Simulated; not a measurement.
How the surface energy of the (100) face of diamond moves with the method

No measured value is used here.

| level (code) | value (J/m²) |
|---|---|
| LDA | (withheld) |
| PBE | 8.47 |
| PBEsol | 8.94 |

Question: Fill in the missing entries.

Answer: 
- LDA, value (J/m²): 9.35

Computed faces are unreconstructed. Each level is taken at its own relaxed cell. The program's density-functional and Hartree–Fock values are scalar-relativistic unless marked +SOC, with PAW data made under PBE.
